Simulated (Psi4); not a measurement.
CH5Si (SMILES C[SiH2-]), charge -1, singlet, at the geometry of the source list (a gas-phase anion, which may not be bound at this level). Base run: HF/6-31G** in Psi4.

Input for Psi4:
```
memory 2 GB

molecule mol {
-1 1
C     0.000000    0.198748   -0.787253
Si    0.000000    0.198748    1.092916
H     0.000000   -0.821014   -1.179150
H    -0.883140    0.708629   -1.179150
H     0.883140    0.708629   -1.179150
H    -1.204844   -0.496869    1.615895
H     1.204844   -0.496869    1.615895
}

set {
  basis 6-31g**
  reference rhf
  stability_analysis check
  scf_type pk
}

energy('scf')
print_variables()
```

The bond that is stretched is that between atoms 4 and 1. A test that says stable can miss a lower solution.

Variants of this job, named by their change:

```tsv
change	ΔE vs base (mEh)	<S^2>
base	0.000	0.000
stability_analysis = follow; reference = uhf	0.000	0.000
bond × 1.25	30.774	0.000
stability_analysis = follow; reference = uhf; bond × 1.25	30.774	0.000
bond × 1.5	80.769	0.000
stability_analysis = follow; reference = uhf; bond × 1.5	80.769	0.000
bond × 1.8	135.7	0.000
stability_analysis = follow; reference = uhf; bond × 1.8	119.1	0.598
bond × 2.2	190.1	0.000
stability_analysis = follow; reference = uhf; bond × 2.2	134.6	0.896
bond × 3.0	243.9	0.000
stability_analysis = follow; reference = uhf; bond × 3.0	139.8	1.010
```

Psi4 reported an instability in these rows: stability_analysis = follow; reference = uhf; bond × 1.8; stability_analysis = follow; reference = uhf; bond × 2.2; stability_analysis = follow; reference = uhf; bond × 3.0 (restricted rows aren't judged here).

A gas-phase anion may not be bound at this level; its values then depend on the basis.

Where a bond breaks into two radicals, a solution with restricted orbitals usually stops being the lowest and lies too high; an unrestricted one lies lower at the price of spin contamination, which <S^2> shows.
